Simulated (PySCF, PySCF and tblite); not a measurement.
A run on one conformer of C₄H₉NO, numbered as in [CH3:1][CH:2]([CH3:3])[C:4]([NH2:5])=[O:6], from an ensemble study. The sound level was PBE0/pcSseg-1 (IEF-PCM, chloroform) on GFN2-xTB geometries.

Input:

```
{"job": {"xc": "PBE0", "basis": "pcSseg-1", "gauge": [0, 0, 0], "kind": "nmr", "pop": false}, "charge": 0, "multiplicity": 1}
C     -1.518330     0.357303    -0.732876
C     -0.171765    -0.223832    -0.314633
C     -0.333333    -1.178240     0.872153
C      0.769874     0.897710     0.113751
N      2.081172     0.632865    -0.107061
O      0.404749     1.926494     0.632938
H     -2.229369    -0.438251    -0.942446
H     -1.407617     0.972826    -1.622478
H     -1.907758     0.982783     0.066075
H      0.274257    -0.766232    -1.155251
H     -0.760887    -0.644945     1.717847
H     -0.996821    -1.998480     0.606938
H      0.626548    -1.592475     1.174687
H      2.768454     1.305544     0.190129
H      2.396412    -0.225080    -0.521686
```

Command: OMP_NUM_THREADS=1 python ens_run.py task.json out

Output:

```
coarse grid: 12072 points
cycle   1  E = -287.2843869781  dE =  7.786e-01  |g| = 8.533e-01  |ddm| = 3.253e+00
cycle   2  E = -286.8447599447  dE =  4.396e-01  |g| = 1.717e+00  |ddm| = 2.383e+00
cycle   3  E = -287.4242287432  dE = -5.795e-01  |g| = 2.222e-01  |ddm| = 1.837e+00
cycle   4  E = -287.4343466047  dE = -1.012e-02  |g| = 6.798e-02  |ddm| = 1.975e-01
cycle   5  E = -287.4352642366  dE = -9.176e-04  |g| = 1.440e-02  |ddm| = 4.716e-02
cycle   6  E = -287.4353052087  dE = -4.097e-05  |g| = 5.076e-03  |ddm| = 1.299e-02
cycle   7  E = -287.4353105965  dE = -5.388e-06  |g| = 1.117e-03  |ddm| = 4.454e-03
final grid: 115384 points
cycle   8  E = -287.4793701159  dE = -1.626e-05  |g| = 1.365e-02  |ddm| = 2.525e-02
cycle   9  E = -287.4792857892  dE =  8.433e-05  |g| = 2.514e-02  |ddm| = 2.729e-02
cycle  10  E = -287.4794066033  dE = -1.208e-04  |g| = 2.703e-03  |ddm| = 1.902e-02
cycle  11  E = -287.4794081749  dE = -1.572e-06  |g| = 1.517e-04  |ddm| = 2.143e-03
cycle  12  E = -287.4794081788  dE = -3.910e-09  |g| = 9.162e-05  |ddm| = 2.578e-04
cycle  13  E = -287.4794081805  dE = -1.766e-09  |g| = 2.213e-05  |ddm| = 8.373e-05
cycle  14  E = -287.4794081806  dE = -9.425e-11  |g| = 6.771e-06  |ddm| = 1.936e-05
converged SCF energy = -287.4794081806

GIAO shielding tensors (ppm)
atom      isotropic    diamagn.    paramagn.     s11        s22        s33       span
  0 C      179.899     352.373    -172.474    168.489    170.959    200.248     31.758
  1 C      184.381     459.109    -274.728    171.792    184.913    196.437     24.645
  2 C      177.803     363.471    -185.668    162.255    170.240    200.914     38.659
  3 C       58.321     483.540    -425.219    -43.687     61.443    157.207    200.894
  4 N      145.622     385.396    -239.774     22.193    162.939    251.733    229.540
  5 O      -53.188     428.634    -481.822   -317.035   -191.327    348.799    665.834
  6 H       29.665      11.094      18.572     17.965     23.811     47.219     29.254
  7 H       32.365      28.368       3.997     18.099     26.635     52.363     34.264
  8 H       37.014      61.022     -24.008     23.290     30.526     57.226     33.936
  9 H       45.473     101.635     -56.162     36.978     42.241     57.200     20.222
 10 H       38.420      65.897     -27.477     26.993     33.050     55.218     28.225
 11 H       30.232      16.681      13.550     19.290     24.968     46.438     27.148
 12 H       36.371      53.275     -16.904     22.986     33.462     52.664     29.677
 13 H        7.166     -94.828     101.994    -20.771     -3.641     45.911     66.683
 14 H       30.057      41.517     -11.459      7.329     25.574     57.269     49.940
```

Question: What is wrong with this calculation?

Answer: The setting at fault: common gauge origin in a small basis. (The solvent model also differs from the sound level's.) The calculation finished and met its thresholds.

Cost (inputs of 15 atoms): wall time on one thread of Arm Neoverse V2, common gauge origin PBE0/pcSseg-1 NMR shielding in PySCF, 7.2 s. The hosts were shared, so the times are rough.
